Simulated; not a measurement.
The input, for the program:

```yaml
crystal:
  periodic: [false, false, false]
  atoms:
    - {symbol: B, position_ang: [-2.326263, 0.040114, 0.000000]}
    - {symbol: H, position_ang: [-2.922996, 1.073685, 0.000000]}
    - {symbol: H, position_ang: [-2.922996, -0.993457, 0.000000]}
    - {symbol: H, position_ang: [-1.030263, 0.040114, 0.000000]}
    - {symbol: Si, position_ang: [1.024737, 0.040114, 0.000000]}
    - {symbol: H, position_ang: [1.636917, -0.834170, 1.090012]}
    - {symbol: H, position_ang: [1.636917, -0.834170, -1.090012]}
basis:
  gaussian: {orbitals: cc-pVDZ}
magnetization: {spin_polarized: true, initial_magnetization: 0}
correlation: {method: ccsd_t, electrons: outside_noble_gas}
output: {forces: true}
```

```sh
$ dft run in.yaml --threads 1 --pin off --events-out ev --progress --plain --max-ram 2393MiB
```

The program prints:

```
530 factors; integrals over basis functions are off by at most 1.3e-3 eV
mean field evaluation 1: about -8608.3856 eV, gradient 8.8e0 eV
mean field evaluation 2: about -8608.4097 eV, gradient 8.9e0 eV
mean field evaluation 4: about -8609.3412 eV, gradient 4.6e-1 eV
mean field evaluation 8: about -8609.3453 eV, gradient 7.1e-4 eV
mean field evaluation 16: about -8609.3835 eV, gradient 1.3e-1 eV
mean field evaluation 32: about -8609.3453 eV, gradient 7.3e-3 eV
mean field evaluation 64: about -8607.4592 eV, gradient 3.8e0 eV
mean field evaluation 96: about -8607.8234 eV, gradient 3.4e-3 eV
mean field evaluation 128: about -8606.5162 eV, gradient 1.6e-2 eV
mean field evaluation 160: about -8607.8510 eV, gradient 6.4e-1 eV
mean field evaluation 192: about -8609.3453 eV, gradient 8.6e-6 eV
mean field evaluation 224: about -8606.5162 eV, gradient 4.6e-3 eV
mean field -8609.38430826 eV, -316.3890376784 hartree, gradient 3.0e-6 eV, S^2 0.273657; 6 other end points of the search recorded, 0 dependent functions left out
determinant -8609.38430826 eV, -316.3890376784 hartree, with singles and doubles -8615.82499865 eV, -316.6257286845 hartree
determinant -8607.82335941 eV, -316.3316738661 hartree, with singles and doubles -8614.08397412 eV, -316.5617472132 hartree
determinant -8606.51620606 eV, -316.2836368664 hartree, with singles and doubles -8612.78875184 eV, -316.5141486722 hartree
determinant -8609.34534183 eV, -316.3876056884 hartree, with singles and doubles -8615.84770622 eV, -316.6265631723 hartree
determinant -8609.38430826 eV, -316.3890376784 hartree, with singles and doubles -8615.83786265 eV, -316.6262014278 hartree
determinant -8609.34534183 eV, -316.3876056884 hartree, with singles and doubles -8615.84757220 eV, -316.6265582470 hartree
6 core orbitals not correlated: weight in the atoms' cores, before any rotation towards them, 1.000 or more for the frozen orbitals, at most 0.000 for the correlated occupied ones
reference -8609.34534183 eV, -316.3876056884 hartree; 6, 6 occupied and 45, 45 virtual orbitals, 530 factors
second order -5.11670918 eV of doubles, -0.00000000 eV of singles
cycle   1  -6.50222969 eV  change    6.7e-7 eV  update   7.5e-7
perturbative correction -0.13401102 eV, -0.0049248141 hartree
the calculation of the forces begins
Total energy: -8615.98158254 eV, -316.6314830363 hartree
Atom 0 at    -2.326263     0.040114     0.000000 Å, force     1.128290    -0.307127     0.000000 eV/Å
Atom 1 at    -2.922996     1.073685     0.000000 Å, force     0.034172     0.386809    -0.000000 eV/Å
Atom 2 at    -2.922996    -0.993457     0.000000 Å, force    -0.114161    -0.349685    -0.000000 eV/Å
Atom 3 at    -1.030263     0.040114     0.000000 Å, force    -1.737127    -0.077754     0.000000 eV/Å
Atom 4 at     1.024737     0.040114     0.000000 Å, force     1.271487     0.967975     0.000000 eV/Å
Atom 5 at     1.636917    -0.834170     1.090012 Å, force    -0.291331    -0.310110     0.197480 eV/Å
Atom 6 at     1.636917    -0.834170    -1.090012 Å, force    -0.291331    -0.310110    -0.197480 eV/Å
Dipole moment:    -0.288047    -0.026794    -0.000000 e Å
```

Forces (eV/Å):
```
B    1.128 -0.307  0.000
H    0.034  0.387  0.000
H   -0.114 -0.350  0.000
H   -1.737 -0.078  0.000
Si   1.271  0.968  0.000
H   -0.291 -0.310  0.197
H   -0.291 -0.310 -0.197
```

Ran on 1 thread of Arm Neoverse V1, shared host: 14 s wall, 0.23 GiB peak host memory.
